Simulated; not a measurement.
Relaxation of C$_{3}$H$_{4}$ClFO (10 atoms, charge 0, multiplicity 1), to a largest force component of 0.02 eV/Å in at most 50 steps.

Method: UKS r2SCAN-D4/STO-3G.

```xyz
10
Properties=species:S:1:pos:R:3
F -0.848 -1.351 1.282
C 0.178 -0.796 0.632
Cl 1.541 -1.871 0.779
C -0.042 -0.225 -0.772
C -0.176 1.100 -0.068
O 0.488 0.567 1.107
H 0.726 -0.317 -1.490
H -1.014 -0.554 -1.224
H 0.569 1.277 1.792
H 0.405 1.913 -0.488
```

Where does it end, and by what steps?

It converged. Limits of this set-up: minimal basis. After 12 steps the energy has fallen by 2.679 eV; H9 moved furthest, 0.77 Å.

```
step  energy less start (eV)  largest force component (eV/Å)  accepted
   0                  0.0000                           4.353       yes
   1                 -1.5222                           2.295       yes
   2                 -2.1943                           2.653       yes
   3                 -2.4602                           2.492       yes
   4                 -2.5928                           2.331       yes
   5                 -2.6599                           0.841       yes
   6                 -2.6749                           0.120       yes
   7                 -2.6763                           0.064       yes
   8                 -2.6773                           0.046       yes
   9                 -2.6785                           0.058       yes
  10                 -2.6790                           0.066       yes
  11                 -2.6793                           0.038       yes
  12                 -2.6794                           0.020       yes
```

```xyz
10
Properties=species:S:1:pos:R:3
F -0.726 -1.224 1.399
C 0.258 -0.708 0.605
Cl 1.814 -1.789 0.728
C -0.160 -0.160 -0.786
C -0.183 1.360 -0.206
O 0.627 0.680 1.156
H 0.577 -0.418 -1.566
H -1.148 -0.565 -1.070
H -0.011 0.801 1.954
H 0.781 1.766 -0.666
```

Time of the run: 53 s on 1 CPU thread of a shared host.
